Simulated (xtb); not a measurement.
CH$_{2}$F$_{2}$, charge -1, doublet, at the geometry of the source list (a state made from the parent by changing its charge; the spin is typed, not shown lowest). Base run: GFN2-xTB (xtb).

Geometry (Å):
```xyz
5

F     -1.0663    -0.7444    -0.0675
C     -0.0023     0.0746     0.0082
F      1.1094    -0.6761    -0.0888
H     -0.0083     0.5728     0.9871
H     -0.0325     0.7731    -0.8390
```
Charge -1, spin multiplicity 2.
All else is at xtb's defaults.
Base energy -12.39082 Eh.

The base run was repeated with changes; each row names its change, and settings that it needs were set with it.

```tsv
change	ΔE vs base (kJ/mol)	G_solv (kcal/mol)	SCF cycles
base	0.00	-	21
gbsa = thf	-249.5	-60.24	15
etemp = 3000	-32.2	-	10
alpb = ether	-234.0	-56.16	14
acc = 30	0.00	-	18
alpb = benzene	-231.4	-55.35	19
alpb = water	-301.4	-72.15	14
```

ALPB and GBSA are two models with their own fitted parameters for each solvent, which aren't always the measured dielectric constant.
